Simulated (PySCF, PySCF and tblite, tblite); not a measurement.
# C₄H₈O₂: conformers and averaged spectra, part 2 of 4

PySCF and tblite. Atoms count from 0. The steps go on from the part before.

## 6. Shieldings, conformer 2: mPW1PW91/pcSseg-1 in dichloromethane

Job settings and geometry (Å):

```
{"job": {"xc": "mPW1PW91", "basis": "pcSseg-1", "solvent": "dichloromethane", "kind": "nmr", "pop": false}, "charge": 0, "multiplicity": 1}
C      2.488839     0.592825    -0.545436
C      1.490178     0.066703     0.140230
O      0.551466    -0.737283    -0.446082
C     -0.517747    -1.113280     0.373759
O     -1.314960    -0.049232     0.778057
C     -2.014861     0.574174    -0.280488
H      3.220883     1.209822    -0.061275
H      2.598959     0.412033    -1.599083
H      1.350419     0.242992     1.200796
H     -1.088427    -1.842957    -0.221733
H     -0.161424    -1.580926     1.303069
H     -2.693246    -0.136241    -0.766023
H     -2.586101     1.383282     0.167950
H     -1.324656     0.977616    -1.027031
```

The program printed:

```text
coarse grid: 11480 points
cycle   1  E = -307.3850935223  dE =  7.730e-01  |g| = 7.026e-01  |ddm| = 3.149e+00
cycle   2  E = -307.3258216663  dE =  5.927e-02  |g| = 9.171e-01  |ddm| = 9.468e-01
cycle   3  E = -307.4737898882  dE = -1.480e-01  |g| = 7.107e-02  |ddm| = 5.608e-01
cycle   4  E = -307.4746398400  dE = -8.500e-04  |g| = 2.582e-02  |ddm| = 5.507e-02
cycle   5  E = -307.4747818937  dE = -1.421e-04  |g| = 7.279e-03  |ddm| = 2.110e-02
cycle   6  E = -307.4747911087  dE = -9.215e-06  |g| = 2.787e-03  |ddm| = 5.813e-03
final grid: 110224 points
cycle   7  E = -307.5347125049  dE = -2.743e-05  |g| = 1.019e-02  |ddm| = 2.220e-02
cycle   8  E = -307.5346919520  dE =  2.055e-05  |g| = 1.477e-02  |ddm| = 1.293e-02
cycle   9  E = -307.5347309823  dE = -3.903e-05  |g| = 8.322e-04  |ddm| = 8.205e-03
cycle  10  E = -307.5347311427  dE = -1.604e-07  |g| = 2.044e-04  |ddm| = 7.286e-04
cycle  11  E = -307.5347311485  dE = -5.808e-09  |g| = 1.228e-04  |ddm| = 1.995e-04
cycle  12  E = -307.5347311516  dE = -3.047e-09  |g| = 1.549e-05  |ddm| = 8.351e-05
cycle  13  E = -307.5347311516  dE = -3.558e-11  |g| = 7.157e-06  |ddm| = 1.296e-05
converged SCF energy = -307.5347311516

GIAO shielding tensors (ppm)
atom      isotropic    diamagn.    paramagn.     s11        s22        s33       span
  0 C       91.011     255.270    -164.259    -10.978    117.965    166.048    177.026
  1 C       26.228     255.455    -229.227    -81.446     59.190    100.940    182.386
  2 O      185.543     400.081    -214.539     95.572    185.537    275.520    179.949
  3 C       87.564     243.119    -155.555     64.529     89.184    108.979     44.450
  4 O      276.665     398.268    -121.603    200.915    298.953    330.126    129.212
  5 C      129.346     246.174    -116.828     93.104    112.322    182.612     89.508
  6 H       27.205      29.420      -2.215     25.074     26.099     30.442      5.368
  7 H       26.967      31.153      -4.186     24.219     25.483     31.199      6.980
  8 H       24.952      32.003      -7.051     22.965     23.319     28.572      5.607
  9 H       26.819      29.665      -2.846     22.455     26.903     31.099      8.643
 10 H       26.506      29.348      -2.842     21.968     26.499     31.051      9.083
 11 H       28.494      29.017      -0.523     24.932     26.202     34.348      9.416
 12 H       27.999      28.948      -0.949     24.178     25.853     33.966      9.788
 13 H       27.915      31.442      -3.528     23.377     27.270     33.098      9.721
```

Wall time 13 s (1 thread of Arm Neoverse V1, shared host).

In short: HOMO -6.91 eV, LUMO 0.65 eV; dipole 1.06 D.

## 7. Single-point energy, conformer 2: B3LYP/def2-SVP in dichloromethane

Changed since step 6:

```diff
@@ -1,2 +1,2 @@
-{"job": {"xc": "mPW1PW91", "basis": "pcSseg-1", "solvent": "dichloromethane", "kind": "nmr", "pop": false}, "charge": 0, "multiplicity": 1}
+{"job": {"xc": "B3LYP", "basis": "def2-SVP", "solvent": "dichloromethane", "kind": "sp"}, "charge": 0, "multiplicity": 1}
 C      2.488839     0.592825    -0.545436
```

The program printed:

```text
coarse grid: 11480 points
cycle   1  E = -307.2449775592  dE =  7.141e-01  |g| = 7.355e-01  |ddm| = 3.748e+00
cycle   2  E = -307.1515636907  dE =  9.341e-02  |g| = 1.022e+00  |ddm| = 1.398e+00
cycle   3  E = -307.3473208197  dE = -1.958e-01  |g| = 7.937e-02  |ddm| = 8.433e-01
cycle   4  E = -307.3484895111  dE = -1.169e-03  |g| = 2.846e-02  |ddm| = 8.142e-02
cycle   5  E = -307.3486758805  dE = -1.864e-04  |g| = 8.126e-03  |ddm| = 2.967e-02
cycle   6  E = -307.3486880498  dE = -1.217e-05  |g| = 3.372e-03  |ddm| = 8.712e-03
cycle   7  E = -307.3486907255  dE = -2.676e-06  |g| = 4.690e-04  |ddm| = 3.111e-03
final grid: 110224 points
cycle   8  E = -307.4163804176  dE = -3.768e-05  |g| = 5.852e-03  |ddm| = 2.592e-02
cycle   9  E = -307.4163758375  dE =  4.580e-06  |g| = 7.728e-03  |ddm| = 1.003e-02
cycle  10  E = -307.4163881163  dE = -1.228e-05  |g| = 9.109e-04  |ddm| = 5.693e-03
cycle  11  E = -307.4163882910  dE = -1.747e-07  |g| = 1.331e-04  |ddm| = 9.366e-04
cycle  12  E = -307.4163882924  dE = -1.408e-09  |g| = 1.068e-04  |ddm| = 1.882e-04
cycle  13  E = -307.4163882950  dE = -2.641e-09  |g| = 1.371e-05  |ddm| = 9.257e-05
cycle  14  E = -307.4163882950  dE = -3.456e-11  |g| = 4.980e-06  |ddm| = 1.467e-05
converged SCF energy = -307.4163882950
```

Wall time 5.8 s (1 thread of Arm Neoverse V1, shared host).

This run: HOMO -6.50 eV, LUMO 0.63 eV; dipole 1.03 D.

## 8. Shieldings, conformer 3: mPW1PW91/pcSseg-1 in dichloromethane

Job settings and geometry (Å):

```
{"job": {"xc": "mPW1PW91", "basis": "pcSseg-1", "solvent": "dichloromethane", "kind": "nmr", "pop": false}, "charge": 0, "multiplicity": 1}
C      2.449935    -0.242098     0.193445
C      1.661994     0.746994    -0.196151
O      0.373828     0.691475    -0.606909
C     -0.244788    -0.576333    -0.656236
O     -1.508746    -0.464236    -1.192343
C     -2.411680     0.269827    -0.386435
H      3.458909    -0.031991     0.493687
H      2.140751    -1.270751     0.227459
H      1.999487     1.774501    -0.220841
H      0.315249    -1.249155    -1.320564
H     -0.275440    -1.004231     0.366937
H     -2.515316    -0.196497     0.600375
H     -2.078752     1.303258    -0.264008
H     -3.366108     0.248766    -0.906749
```

The program printed:

```text
coarse grid: 11480 points
cycle   1  E = -307.3859945972  dE =  7.866e-01  |g| = 6.941e-01  |ddm| = 3.121e+00
cycle   2  E = -307.3280726042  dE =  5.792e-02  |g| = 9.101e-01  |ddm| = 9.514e-01
cycle   3  E = -307.4722356592  dE = -1.442e-01  |g| = 7.843e-02  |ddm| = 5.689e-01
cycle   4  E = -307.4732491536  dE = -1.013e-03  |g| = 3.024e-02  |ddm| = 6.295e-02
cycle   5  E = -307.4734544803  dE = -2.053e-04  |g| = 9.209e-03  |ddm| = 2.624e-02
cycle   6  E = -307.4734714894  dE = -1.701e-05  |g| = 3.941e-03  |ddm| = 8.825e-03
cycle   7  E = -307.4734747157  dE = -3.226e-06  |g| = 6.672e-04  |ddm| = 2.828e-03
final grid: 110224 points
cycle   8  E = -307.5327371490  dE = -3.935e-05  |g| = 9.144e-03  |ddm| = 2.358e-02
cycle   9  E = -307.5327231232  dE =  1.403e-05  |g| = 1.285e-02  |ddm| = 1.133e-02
cycle  10  E = -307.5327523951  dE = -2.927e-05  |g| = 1.135e-03  |ddm| = 7.081e-03
cycle  11  E = -307.5327526711  dE = -2.760e-07  |g| = 2.334e-04  |ddm| = 9.795e-04
cycle  12  E = -307.5327526778  dE = -6.696e-09  |g| = 1.486e-04  |ddm| = 2.268e-04
cycle  13  E = -307.5327526821  dE = -4.294e-09  |g| = 1.490e-05  |ddm| = 9.824e-05
cycle  14  E = -307.5327526821  dE = -3.593e-11  |g| = 5.412e-06  |ddm| = 1.243e-05
converged SCF energy = -307.5327526821

GIAO shielding tensors (ppm)
atom      isotropic    diamagn.    paramagn.     s11        s22        s33       span
  0 C       97.850     258.516    -160.665      6.815    113.599    173.136    166.321
  1 C       28.998     249.217    -220.218    -80.248     60.182    107.061    187.310
  2 O      182.484     401.531    -219.048     92.064    201.921    253.466    161.402
  3 C       88.535     246.641    -158.106     68.246     86.322    111.038     42.791
  4 O      293.751     394.768    -101.016    241.756    307.736    331.763     90.007
  5 C      127.364     246.331    -118.966     91.658    108.217    182.218     90.560
  6 H       27.473      28.909      -1.435     26.043     26.175     30.203      4.160
  7 H       27.714      32.939      -5.226     25.171     25.403     32.567      7.396
  8 H       25.010      29.536      -4.525     21.640     26.064     27.328      5.688
  9 H       26.381      30.711      -4.330     21.780     27.581     29.781      8.001
 10 H       26.719      32.975      -6.256     22.531     27.956     29.672      7.141
 11 H       28.392      29.870      -1.477     25.114     26.089     33.974      8.860
 12 H       27.743      30.530      -2.787     23.176     26.807     33.248     10.072
 13 H       27.835      27.954      -0.119     24.093     25.618     33.794      9.701
```

Run time: 13 s. Hardware: 1 thread of Arm Neoverse V1, shared host.

Key values: HOMO -6.94 eV, LUMO 0.86 eV; dipole 1.59 D.

## 9. Single-point energy, conformer 3: B3LYP/def2-SVP in dichloromethane

Changed since step 8:

```diff
@@ -1,2 +1,2 @@
-{"job": {"xc": "mPW1PW91", "basis": "pcSseg-1", "solvent": "dichloromethane", "kind": "nmr", "pop": false}, "charge": 0, "multiplicity": 1}
+{"job": {"xc": "B3LYP", "basis": "def2-SVP", "solvent": "dichloromethane", "kind": "sp"}, "charge": 0, "multiplicity": 1}
 C      2.449935    -0.242098     0.193445
```

The program printed:

```text
coarse grid: 11480 points
cycle   1  E = -307.2468541375  dE =  7.260e-01  |g| = 7.263e-01  |ddm| = 3.721e+00
cycle   2  E = -307.1553259874  dE =  9.153e-02  |g| = 1.015e+00  |ddm| = 1.355e+00
cycle   3  E = -307.3462233854  dE = -1.909e-01  |g| = 8.704e-02  |ddm| = 8.231e-01
cycle   4  E = -307.3475780902  dE = -1.355e-03  |g| = 3.453e-02  |ddm| = 9.220e-02
cycle   5  E = -307.3478539771  dE = -2.759e-04  |g| = 1.212e-02  |ddm| = 3.831e-02
cycle   6  E = -307.3478862130  dE = -3.224e-05  |g| = 4.303e-03  |ddm| = 1.373e-02
cycle   7  E = -307.3478901474  dE = -3.934e-06  |g| = 8.473e-04  |ddm| = 3.803e-03
final grid: 110224 points
cycle   8  E = -307.4148144532  dE = -4.124e-05  |g| = 5.631e-03  |ddm| = 2.718e-02
cycle   9  E = -307.4148099750  dE =  4.478e-06  |g| = 7.437e-03  |ddm| = 9.863e-03
cycle  10  E = -307.4148217431  dE = -1.177e-05  |g| = 1.033e-03  |ddm| = 5.639e-03
cycle  11  E = -307.4148219731  dE = -2.300e-07  |g| = 1.658e-04  |ddm| = 1.066e-03
cycle  12  E = -307.4148219762  dE = -3.075e-09  |g| = 1.194e-04  |ddm| = 2.107e-04
cycle  13  E = -307.4148219790  dE = -2.839e-09  |g| = 1.468e-05  |ddm| = 9.734e-05
cycle  14  E = -307.4148219790  dE = -3.661e-11  |g| = 4.464e-06  |ddm| = 1.546e-05
converged SCF energy = -307.4148219790
```

Wall time 5.8 s (1 thread of Arm Neoverse V1, shared host).

This run: HOMO -6.54 eV, LUMO 0.84 eV; dipole 1.44 D.

## 10. Shieldings, conformer 4: mPW1PW91/pcSseg-1 in dichloromethane

Job settings and geometry (Å):

```
{"job": {"xc": "mPW1PW91", "basis": "pcSseg-1", "solvent": "dichloromethane", "kind": "nmr", "pop": false}, "charge": 0, "multiplicity": 1}
C      1.939884     0.938927     0.155441
C      2.010465    -0.300545    -0.294785
O      1.019725    -1.236142    -0.374259
C     -0.230907    -0.906214     0.116339
O     -0.844348     0.058803    -0.695193
C     -2.163336     0.341046    -0.308620
H      2.818341     1.555952     0.167549
H      1.025739     1.388686     0.496271
H      2.930097    -0.734717    -0.661998
H     -0.813241    -1.842996     0.108046
H     -0.164774    -0.535787     1.160904
H     -2.795599    -0.552876    -0.371886
H     -2.203153     0.727792     0.717796
H     -2.529573     1.097599    -0.998427
```

The program printed:

```text
coarse grid: 11480 points
cycle   1  E = -307.3811480462  dE =  7.944e-01  |g| = 6.992e-01  |ddm| = 3.122e+00
cycle   2  E = -307.3197736277  dE =  6.137e-02  |g| = 9.231e-01  |ddm| = 9.975e-01
cycle   3  E = -307.4688183863  dE = -1.490e-01  |g| = 7.767e-02  |ddm| = 6.092e-01
cycle   4  E = -307.4697893639  dE = -9.710e-04  |g| = 3.058e-02  |ddm| = 6.195e-02
cycle   5  E = -307.4699911530  dE = -2.018e-04  |g| = 7.963e-03  |ddm| = 2.449e-02
cycle   6  E = -307.4700037816  dE = -1.263e-05  |g| = 3.421e-03  |ddm| = 7.444e-03
cycle   7  E = -307.4700065152  dE = -2.734e-06  |g| = 6.093e-04  |ddm| = 2.553e-03
final grid: 110224 points
cycle   8  E = -307.5300553299  dE = -3.551e-05  |g| = 9.250e-03  |ddm| = 2.239e-02
cycle   9  E = -307.5300415055  dE =  1.382e-05  |g| = 1.296e-02  |ddm| = 1.147e-02
cycle  10  E = -307.5300706731  dE = -2.917e-05  |g| = 9.921e-04  |ddm| = 7.067e-03
cycle  11  E = -307.5300708873  dE = -2.142e-07  |g| = 2.027e-04  |ddm| = 8.733e-04
cycle  12  E = -307.5300708927  dE = -5.379e-09  |g| = 1.293e-04  |ddm| = 2.024e-04
cycle  13  E = -307.5300708963  dE = -3.629e-09  |g| = 1.670e-05  |ddm| = 9.556e-05
cycle  14  E = -307.5300708964  dE = -4.729e-11  |g| = 6.663e-06  |ddm| = 1.373e-05
converged SCF energy = -307.5300708964

GIAO shielding tensors (ppm)
atom      isotropic    diamagn.    paramagn.     s11        s22        s33       span
  0 C       93.444     258.812    -165.368     -4.850    109.677    175.506    180.356
  1 C       27.449     249.214    -221.765    -82.383     59.658    105.073    187.457
  2 O      181.114     397.055    -215.941     98.780    149.032    295.531    196.750
  3 C       89.999     245.948    -155.950     61.050     84.708    124.237     63.187
  4 O      298.431     401.269    -102.837    243.613    299.911    351.771    108.158
  5 C      131.137     244.207    -113.070    101.006    108.438    183.967     82.960
  6 H       27.252      29.158      -1.907     25.579     26.411     29.765      4.187
  7 H       27.280      34.151      -6.871     24.165     26.481     31.193      7.028
  8 H       25.026      28.526      -3.500     21.768     26.105     27.207      5.439
  9 H       26.563      30.018      -3.455     22.214     26.767     30.709      8.495
 10 H       26.612      32.300      -5.689     24.102     26.444     29.289      5.187
 11 H       28.360      28.517      -0.157     24.466     26.024     34.589     10.123
 12 H       28.342      29.622      -1.280     24.332     26.374     34.321      9.988
 13 H       27.835      28.658      -0.823     24.028     25.451     34.025      9.996
```

It took 13 s on 1 thread of Arm Neoverse V1, shared host.

In short: HOMO -7.00 eV, LUMO 0.76 eV; dipole 2.40 D.

## 11. Single-point energy, conformer 4: B3LYP/def2-SVP in dichloromethane

Changed since step 10:

```diff
@@ -1,2 +1,2 @@
-{"job": {"xc": "mPW1PW91", "basis": "pcSseg-1", "solvent": "dichloromethane", "kind": "nmr", "pop": false}, "charge": 0, "multiplicity": 1}
+{"job": {"xc": "B3LYP", "basis": "def2-SVP", "solvent": "dichloromethane", "kind": "sp"}, "charge": 0, "multiplicity": 1}
 C      1.939884     0.938927     0.155441
```

The program printed:

```text
coarse grid: 11480 points
cycle   1  E = -307.2421354975  dE =  7.336e-01  |g| = 7.302e-01  |ddm| = 3.727e+00
cycle   2  E = -307.1455676464  dE =  9.657e-02  |g| = 1.029e+00  |ddm| = 1.422e+00
cycle   3  E = -307.3427573821  dE = -1.972e-01  |g| = 8.705e-02  |ddm| = 8.814e-01
cycle   4  E = -307.3440884632  dE = -1.331e-03  |g| = 3.477e-02  |ddm| = 9.187e-02
cycle   5  E = -307.3443625050  dE = -2.740e-04  |g| = 1.006e-02  |ddm| = 3.566e-02
cycle   6  E = -307.3443845941  dE = -2.209e-05  |g| = 4.075e-03  |ddm| = 1.180e-02
cycle   7  E = -307.3443885255  dE = -3.931e-06  |g| = 8.529e-04  |ddm| = 3.773e-03
final grid: 110224 points
cycle   8  E = -307.4121093065  dE = -3.982e-05  |g| = 5.657e-03  |ddm| = 2.449e-02
cycle   9  E = -307.4121049915  dE =  4.315e-06  |g| = 7.511e-03  |ddm| = 9.656e-03
cycle  10  E = -307.4121164245  dE = -1.143e-05  |g| = 8.816e-04  |ddm| = 5.473e-03
cycle  11  E = -307.4121165887  dE = -1.642e-07  |g| = 1.187e-04  |ddm| = 9.356e-04
cycle  12  E = -307.4121165905  dE = -1.796e-09  |g| = 7.462e-05  |ddm| = 1.482e-04
cycle  13  E = -307.4121165918  dE = -1.287e-09  |g| = 1.891e-05  |ddm| = 7.447e-05
cycle  14  E = -307.4121165919  dE = -7.810e-11  |g| = 5.020e-06  |ddm| = 1.896e-05
converged SCF energy = -307.4121165919
```

Run time: 5.7 s. Hardware: 1 thread of Arm Neoverse V1, shared host.

In short: HOMO -6.60 eV, LUMO 0.74 eV; dipole 2.18 D.

## 12. Shieldings, conformer 5: mPW1PW91/pcSseg-1 in dichloromethane

Job settings and geometry (Å):

```
{"job": {"xc": "mPW1PW91", "basis": "pcSseg-1", "solvent": "dichloromethane", "kind": "nmr", "pop": false}, "charge": 0, "multiplicity": 1}
C      2.935302    -0.424051    -0.253208
C      1.678291    -0.257836     0.115312
O      0.932395     0.807561    -0.313684
C     -0.397657     0.796993     0.055559
O     -1.056008    -0.289353    -0.540894
C     -2.440510    -0.288389    -0.311806
H      3.507047    -1.257145     0.107637
H      3.415900     0.267159    -0.920774
H      1.168635    -0.946909     0.778183
H     -0.513135     0.739825     1.160182
H     -0.821325     1.752110    -0.295312
H     -2.833769    -1.170959    -0.810462
H     -2.665081    -0.340071     0.761179
H     -2.910763     0.610592    -0.727847
```

The program printed:

```text
coarse grid: 11480 points
cycle   1  E = -307.3781191304  dE =  7.887e-01  |g| = 7.115e-01  |ddm| = 3.138e+00
cycle   2  E = -307.3106903157  dE =  6.743e-02  |g| = 9.481e-01  |ddm| = 1.009e+00
cycle   3  E = -307.4692888793  dE = -1.586e-01  |g| = 7.220e-02  |ddm| = 6.073e-01
cycle   4  E = -307.4701364235  dE = -8.475e-04  |g| = 2.845e-02  |ddm| = 5.754e-02
cycle   5  E = -307.4703088552  dE = -1.724e-04  |g| = 7.862e-03  |ddm| = 2.297e-02
cycle   6  E = -307.4703208577  dE = -1.200e-05  |g| = 3.031e-03  |ddm| = 6.967e-03
cycle   7  E = -307.4703230372  dE = -2.180e-06  |g| = 5.310e-04  |ddm| = 2.359e-03
final grid: 110224 points
cycle   8  E = -307.5300736259  dE = -3.003e-05  |g| = 9.470e-03  |ddm| = 2.083e-02
cycle   9  E = -307.5300596279  dE =  1.400e-05  |g| = 1.318e-02  |ddm| = 1.135e-02
cycle  10  E = -307.5300896425  dE = -3.001e-05  |g| = 9.823e-04  |ddm| = 6.989e-03
cycle  11  E = -307.5300898553  dE = -2.128e-07  |g| = 1.720e-04  |ddm| = 8.371e-04
cycle  12  E = -307.5300898586  dE = -3.265e-09  |g| = 1.240e-04  |ddm| = 1.865e-04
cycle  13  E = -307.5300898621  dE = -3.498e-09  |g| = 1.423e-05  |ddm| = 8.882e-05
cycle  14  E = -307.5300898621  dE = -3.558e-11  |g| = 6.055e-06  |ddm| = 1.215e-05
converged SCF energy = -307.5300898621

GIAO shielding tensors (ppm)
atom      isotropic    diamagn.    paramagn.     s11        s22        s33       span
  0 C       90.914     254.742    -163.827    -11.279    117.821    166.201    177.480
  1 C       25.903     256.299    -230.395    -82.105     61.155     98.660    180.765
  2 O      186.296     397.646    -211.349    105.217    177.296    276.377    171.160
  3 C       86.170     243.949    -157.779     63.235     80.746    114.528     51.293
  4 O      293.460     401.657    -108.197    234.823    308.910    336.648    101.825
  5 C      130.880     243.226    -112.346     99.765    108.997    183.878     84.113
  6 H       27.220      29.293      -2.073     25.100     26.124     30.436      5.336
  7 H       27.011      30.421      -3.410     24.207     25.517     31.310      7.103
  8 H       25.041      32.599      -7.559     22.778     23.327     29.016      6.238
  9 H       26.745      31.096      -4.352     23.201     26.878     30.155      6.954
 10 H       26.765      29.948      -3.183     22.847     27.099     30.350      7.503
 11 H       27.842      28.237      -0.394     24.023     25.575     33.928      9.905
 12 H       28.359      28.754      -0.395     24.516     26.182     34.378      9.861
 13 H       28.364      28.091       0.273     24.489     26.099     34.504     10.016
```

Run time: 12 s. Hardware: 1 thread of Arm Neoverse V1, shared host.

This run: HOMO -6.93 eV, LUMO 0.65 eV; dipole 3.09 D.

## 13. Single-point energy, conformer 5: B3LYP/def2-SVP in dichloromethane

Changed since step 12:

```diff
@@ -1,2 +1,2 @@
-{"job": {"xc": "mPW1PW91", "basis": "pcSseg-1", "solvent": "dichloromethane", "kind": "nmr", "pop": false}, "charge": 0, "multiplicity": 1}
+{"job": {"xc": "B3LYP", "basis": "def2-SVP", "solvent": "dichloromethane", "kind": "sp"}, "charge": 0, "multiplicity": 1}
 C      2.935302    -0.424051    -0.253208
```

The program printed:

```text
coarse grid: 11480 points
cycle   1  E = -307.2385805889  dE =  7.290e-01  |g| = 7.437e-01  |ddm| = 3.746e+00
cycle   2  E = -307.1336626144  dE =  1.049e-01  |g| = 1.057e+00  |ddm| = 1.499e+00
cycle   3  E = -307.3434451842  dE = -2.098e-01  |g| = 8.128e-02  |ddm| = 9.174e-01
cycle   4  E = -307.3446256503  dE = -1.180e-03  |g| = 3.214e-02  |ddm| = 8.621e-02
cycle   5  E = -307.3448577684  dE = -2.321e-04  |g| = 9.591e-03  |ddm| = 3.302e-02
cycle   6  E = -307.3448770728  dE = -1.930e-05  |g| = 3.653e-03  |ddm| = 1.087e-02
cycle   7  E = -307.3448803481  dE = -3.275e-06  |g| = 7.443e-04  |ddm| = 3.580e-03
final grid: 110224 points
cycle   8  E = -307.4124377536  dE = -3.609e-05  |g| = 5.654e-03  |ddm| = 2.328e-02
cycle   9  E = -307.4124335991  dE =  4.155e-06  |g| = 7.458e-03  |ddm| = 9.656e-03
cycle  10  E = -307.4124449186  dE = -1.132e-05  |g| = 8.924e-04  |ddm| = 5.479e-03
cycle  11  E = -307.4124450877  dE = -1.691e-07  |g| = 1.045e-04  |ddm| = 9.309e-04
cycle  12  E = -307.4124450886  dE = -8.479e-10  |g| = 8.178e-05  |ddm| = 1.460e-04
cycle  13  E = -307.4124450902  dE = -1.628e-09  |g| = 1.453e-05  |ddm| = 7.645e-05
cycle  14  E = -307.4124450902  dE = -4.627e-11  |g| = 4.749e-06  |ddm| = 1.558e-05
converged SCF energy = -307.4124450902
```

Wall time 5.5 s (1 thread of Arm Neoverse V1, shared host).

In short: HOMO -6.53 eV, LUMO 0.63 eV; dipole 2.89 D.

(Continued in part 3 of 4.)
